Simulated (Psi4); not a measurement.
# SiH4O2 (SMILES [H][Si]([H])(O)O) at TPSSh/aug-cc-pVDZ

What is the vertical singlet–triplet gap of SiH4O2 at TPSSh/aug-cc-pVDZ? 

Program for the calculation: Psi4 1.11.

1 further run of the same task is left out (it didn't finish).

**1. Starting point**

SiH4O2: 7 atoms, total charge 0, spin state singlet. SMILES: `[H][Si]([H])(O)O`. The shape is that of a GFN2-xTB optimisation. This is one conformer, not always the lowest.

Bond lengths: Si1–O2 1.634 Å, Si1–O4 1.617 Å, O2–H3 0.951 Å, O4–H5 0.954 Å, Si1–H6 1.456 Å, Si1–H7 1.462 Å. Angles: O2–Si1–O4 105.5°, Si1–O2–H3 120.5°, O2–Si1–H6 111.7°, O2–Si1–H7 109.2°, O4–Si1–H6 106.2°, O4–Si1–H7 110.7°, Si1–O4–H5 119.4°, H6–Si1–H7 113.2°.

**2. Energy and gradient at TPSSh/aug-cc-pVDZ**

h4o2si.dat reads:

```
memory 1600 MB

molecule system {
  Si    -0.47668341     0.12033776    -0.65492238
  O     -0.37361775     0.08407392     2.43067913
  H     -1.88165699     0.24008970     3.39502526
  O      2.42674849    -0.13768545    -1.57193088
  H      3.65408782    -0.81995217    -0.44261165
  H     -1.37339626     2.53727858    -1.61577253
  H     -1.97548190    -2.02414234    -1.54046694
  units au
  symmetry c1
  no_reorient
  no_com
}

set {
  puream               true
  e_convergence        1e-09
  d_convergence        1e-08
  scf_type             pk
  dft_radial_points    99
  dft_spherical_points 590
}

e_tot, wfn = gradient('tpssh/aug-cc-pVDZ', return_wfn=True)
```

Started as:

```bash
$ psi4 h4o2si.dat h4o2si.out -n 1
```

h4o2si.out:

```text
Psi4 1.11 release

gradient() will perform analytic gradient computation.

   => Loading Basis Set <=

    Name: AUG-CC-PVDZ
    Role: ORBITAL
    Keyword: BASIS

         ---------------------------------------------------------
                                   SCF
                              RKS Reference
                        1 Threads,   1525 MiB Core
         ---------------------------------------------------------

  ==> Geometry <==

    Molecular point group: c1
    Full point group: C1

    Geometry (in Bohr), charge = 0, multiplicity = 1:

       Center              X                  Y                   Z               Mass
    ------------   -----------------  -----------------  -----------------  -----------------
         SI          -0.476683410000     0.120337760000    -0.654922380000    27.976926534650
         O           -0.373617750000     0.084073920000     2.430679130000    15.994914619570
         H           -1.881656990000     0.240089700000     3.395025260000     1.007825032230
         O            2.426748490000    -0.137685450000    -1.571930880000    15.994914619570
         H            3.654087820000    -0.819952170000    -0.442611650000     1.007825032230
         H           -1.373396260000     2.537278580000    -1.615772530000     1.007825032230
         H           -1.975481900000    -2.024142340000    -1.540466940000     1.007825032230

  Running in c1 symmetry.

  Rotational constants: A =      0.71741  B =      0.26407  C =      0.20796 [cm^-1]
  Rotational constants: A =  21507.48641  B =   7916.50503  C =   6234.51777 [MHz]
  Nuclear repulsion =  122.218765949476975

  Charge       = 0
  Multiplicity = 1
  Electrons    = 34
  Nalpha       = 17
  Nbeta        = 17

  ==> Algorithm <==

  SCF Algorithm Type is PK.
  DIIS enabled.
  MOM disabled.
  Fractional occupation disabled.
  Guess Type is SAD.
  Energy threshold   = 1.00e-09
  Density threshold  = 1.00e-08
  Integral threshold = 1.00e-12

  ==> Primary Basis <==

  Basis Set: AUG-CC-PVDZ
    Blend: AUG-CC-PVDZ
    Number of shells: 49
    Number of basis functions: 109
    Number of Cartesian functions: 115
    Spherical Harmonics?: true
    Max angular momentum: 2

  ==> DFT Potential <==

   => LibXC <=

    Version 7.1.2

   => Composite Functional: TPSSH <=

    TPSSh Hyb-GGA Exchange-Correlation Functional

    Deriv               =              1
    GGA                 =           TRUE
    Meta                =           TRUE

    Exchange Hybrid     =           TRUE
    MP2 Hybrid          =          FALSE

   => Exchange Functionals <=

    0.9000   Tao, Perdew, Staroverov & Scuseria

   => Exact (HF) Exchange <=

    0.1000               HF

   => Correlation Functionals <=

    1.0000   Tao, Perdew, Staroverov & Scuseria

   => LibXC Density Thresholds  <==

    XC_HYB_MGGA_XC_TPSSH:  1.00E-15

   => Molecular Quadrature <=

    Radial Scheme          =       TREUTLER
    Pruning Scheme         =           NONE
    Nuclear Scheme         =       TREUTLER

    Blocking Scheme        =         OCTREE
    BS radius alpha        =              1
    Pruning alpha          =              1
    Radial Points          =             99
    Spherical Points       =            590
    Total Points           =         393932
    Total Blocks           =           2860
    Max Points             =            256
    Max Functions          =            109
    Weights Tolerance      =       1.00E-15

  ==> Integral Setup <==

  Using in-core PK algorithm.
   Calculation information:
      Number of atoms:                   7
      Number of AO shells:              49
      Number of primitives:            131
      Number of atomic orbitals:       115
      Number of basis functions:       109

      Integral cutoff                 1.00e-12
      Number of threads:                 1

  Performing in-core PK
  Using 35946020 doubles for integral storage.
  We computed 750422 shell quartets total.
  Whereas there are 750925 unique shell quartets.

  ==> DiskJK: Disk-Based J/K Matrices <==

    J tasked:                  Yes
    K tasked:                  Yes
    wK tasked:                  No
    Memory [MiB]:             1076
    Schwarz Cutoff:          1E-12

  Cached 2.2% of DFT collocation blocks in 0.066 [GiB].

  Minimum eigenvalue in the overlap matrix is 4.4883523720E-04.
  Reciprocal condition number of the overlap matrix is 4.9936468984E-05.
    Using symmetric orthogonalization.

  ==> Pre-Iterations <==

  SCF Guess: Superposition of Atomic Densities via on-the-fly atomic UHF (no occupation information).

   -------------------------
    Irrep   Nso     Nmo
   -------------------------
     A        109     109
   -------------------------
    Total     109     109
   -------------------------

  ==> Iterations <==

                        Total Energy        Delta E     RMS |[F,P]|

   @RKS iter SAD:  -441.94260417607546   -4.41943e+02   0.00000e+00
   @RKS iter   1:  -442.08504856050644   -1.42444e-01   9.09000e-03 DIIS/ADIIS
   @RKS iter   2:  -441.01099556155208    1.07405e+00   1.69629e-02 DIIS/ADIIS
   @RKS iter   3:  -442.45229924036039   -1.44130e+00   5.76904e-04 DIIS/ADIIS
   @RKS iter   4:  -442.45408247677886   -1.78324e-03   3.36942e-04 DIIS/ADIIS
   @RKS iter   5:  -442.45464645132807   -5.63975e-04   1.43892e-04 DIIS/ADIIS
   @RKS iter   6:  -442.45473567232051   -8.92210e-05   3.57485e-05 DIIS
   @RKS iter   7:  -442.45474193610346   -6.26378e-06   4.72349e-06 DIIS
   @RKS iter   8:  -442.45474206496436   -1.28861e-07   8.31019e-07 DIIS
   @RKS iter   9:  -442.45474206853646   -3.57210e-09   7.57179e-08 DIIS
   @RKS iter  10:  -442.45474206857455   -3.80851e-11   1.30984e-08 DIIS
   @RKS iter  11:  -442.45474206857443    1.13687e-13   3.00832e-09 DIIS
  Energy and wave function converged.

  ==> Post-Iterations <==

   Electrons on quadrature grid:
      Ntotal   =   34.0000005215 ; deviation = 5.215e-07

    Orbital Energies [Eh]
    ---------------------

    Doubly Occupied:

       1A    -66.046294     2A    -19.079100     3A    -19.072211
       4A     -5.259088     5A     -3.609369     6A     -3.607134
       7A     -3.604572     8A     -1.007216     9A     -0.983449
      10A     -0.569872    11A     -0.512830    12A     -0.431760
      13A     -0.388435    14A     -0.351308    15A     -0.338918
      16A     -0.314340    17A     -0.282606

    Virtual:

      18A     -0.017708    19A     -0.008384    20A      0.015543
      21A      0.029495    22A      0.032235    23A      0.038600
      24A      0.060893    25A      0.073152    26A      0.080436
      27A      0.095929    28A      0.128568    29A      0.131468
      30A      0.133544    31A      0.138170    32A      0.152502
      33A      0.165482    34A      0.180267    35A      0.183375
      36A      0.191652    37A      0.224824    38A      0.229890
      39A      0.247152    40A      0.268894    41A      0.286719
      42A      0.294014    43A      0.303435    44A      0.317659
      45A      0.362664    46A      0.367867    47A      0.371514
      48A      0.391676    49A      0.427760    50A      0.447971
      51A      0.459837    52A      0.473159    53A      0.485733
      54A      0.490170    55A      0.531305    56A      0.532517
      57A      0.554513    58A      0.569591    59A      0.574567
      60A      0.637764    61A      0.662499    62A      0.724912
      63A      0.774815    64A      0.809176    65A      0.810248
      66A      0.839919    67A      0.871135    68A      0.907621
      69A      0.941699    70A      0.976056    71A      1.013992
      72A      1.029103    73A      1.053726    74A      1.132597
      75A      1.176033    76A      1.217843    77A      1.259726
      78A      1.280276    79A      1.316580    80A      1.344945
      81A      1.377512    82A      1.453123    83A      1.469143
      84A      1.712746    85A      1.745834    86A      1.847544
      87A      1.863286    88A      1.887669    89A      1.964165
      90A      1.986629    91A      2.012019    92A      2.156648
      93A      2.171874    94A      2.193473    95A      2.225136
      96A      2.434969    97A      2.521615    98A      2.606865
      99A      2.779775   100A      3.281490   101A      3.291914
     102A      3.318592   103A      3.326526   104A      3.341092
     105A      3.351640   106A      3.377138   107A      3.395973
     108A      3.852662   109A      3.894847

    Final Occupation by Irrep:
              A
    DOCC [    17 ]
    NA   [    17 ]
    NB   [    17 ]

  @RKS Final Energy:  -442.45474206857443

   => Energetics <=

    Nuclear Repulsion Energy =            122.2187659494769747
    One-Electron Energy =                -853.9215045866933451
    Two-Electron Energy =                 325.1560214999347522
    DFT Exchange-Correlation Energy =     -35.9080249312928004
    Empirical Dispersion Energy =           0.0000000000000000
    VV10 Nonlocal Energy =                  0.0000000000000000
    Total Energy =                       -442.4547420685744328

Computation Completed

Properties will be evaluated at   0.000000,   0.000000,   0.000000 [a0]

Properties computed using the SCF density matrix

 Multipole Moments:

 ------------------------------------------------------------------------------------
     Multipole            Electronic (a.u.)      Nuclear  (a.u.)        Total (a.u.)
 ------------------------------------------------------------------------------------

 L = 1.  Multiply by 2.5417464519 to convert [e a0] to [Debye]
 Dipole X            :         -8.5504652            8.1750309           -0.3754343
 Dipole Y            :         -1.3214271            1.1891102           -0.1323169
 Dipole Z            :          2.9885944           -2.5027532            0.4858413
 Magnitude           :                                                    0.6280927

 ------------------------------------------------------------------------------------

	total time  =         94 seconds =       1.57 minutes

         ------------------------------------------------------------
                                   SCF GRAD
         ------------------------------------------------------------

  ==> Geometry <==

    Molecular point group: c1
    Full point group: C1

    Geometry (in Bohr), charge = 0, multiplicity = 1:

       Center              X                  Y                   Z               Mass
    ------------   -----------------  -----------------  -----------------  -----------------
         SI          -0.476683410000     0.120337760000    -0.654922380000    27.976926534650
         O           -0.373617750000     0.084073920000     2.430679130000    15.994914619570
         H           -1.881656990000     0.240089700000     3.395025260000     1.007825032230
         O            2.426748490000    -0.137685450000    -1.571930880000    15.994914619570
         H            3.654087820000    -0.819952170000    -0.442611650000     1.007825032230
         H           -1.373396260000     2.537278580000    -1.615772530000     1.007825032230
         H           -1.975481900000    -2.024142340000    -1.540466940000     1.007825032230

  Nuclear repulsion =  122.218765949476975

  ==> Basis Set <==

  Basis Set: AUG-CC-PVDZ
    Blend: AUG-CC-PVDZ
    Number of shells: 49
    Number of basis functions: 109
    Number of Cartesian functions: 115
    Spherical Harmonics?: true
    Max angular momentum: 2

  ==> DirectJKGrad: Integral-Direct SCF Gradients <==

    Gradient:                    1
    J tasked:                  Yes
    K tasked:                  Yes
    wK tasked:                  No
    Integrals threads:           1
    Schwarz Cutoff:          1E-12

  ==> DFT Potential <==

   => LibXC <=

    Version 7.1.2

   => Composite Functional: TPSSH <=

    TPSSh Hyb-GGA Exchange-Correlation Functional

    Deriv               =              1
    GGA                 =           TRUE
    Meta                =           TRUE

    Exchange Hybrid     =           TRUE
    MP2 Hybrid          =          FALSE

   => Exchange Functionals <=

    0.9000   Tao, Perdew, Staroverov & Scuseria

   => Exact (HF) Exchange <=

    0.1000               HF

   => Correlation Functionals <=

    1.0000   Tao, Perdew, Staroverov & Scuseria

   => LibXC Density Thresholds  <==

    XC_HYB_MGGA_XC_TPSSH:  1.00E-15

   => Molecular Quadrature <=

    Radial Scheme          =       TREUTLER
    Pruning Scheme         =           NONE
    Nuclear Scheme         =       TREUTLER

    Blocking Scheme        =         OCTREE
    BS radius alpha        =              1
    Pruning alpha          =              1
    Radial Points          =             99
    Spherical Points       =            590
    Total Points           =         393932
    Total Blocks           =           2860
    Max Points             =            256
    Max Functions          =            109
    Weights Tolerance      =       1.00E-15

  -Total Gradient:
     Atom            X                  Y                   Z
    ------   -----------------  -----------------  -----------------
       1        0.025417105593    -0.001062182635     0.013089265587
       2       -0.011721614328     0.000474311057    -0.031037342080
       3        0.011476630910    -0.000665975636    -0.007749600707
       4       -0.034343759597    -0.001544813756     0.020905525743
       5       -0.006656026766     0.005255703570    -0.006954213004
       6        0.007206571295    -0.010026593706     0.006153327738
       7        0.008627378313     0.007575823379     0.005594861726

	total time  =         29 seconds =       0.48 minutes

    Psi4 run time: 0:02:03.92
```

Wall time 2.1 min (1 thread of Intel Xeon Platinum 8375C at 2.90GHz (Ice Lake), shared host); peak memory 0.65 GiB.

(Part 1 of 2 ends here.)
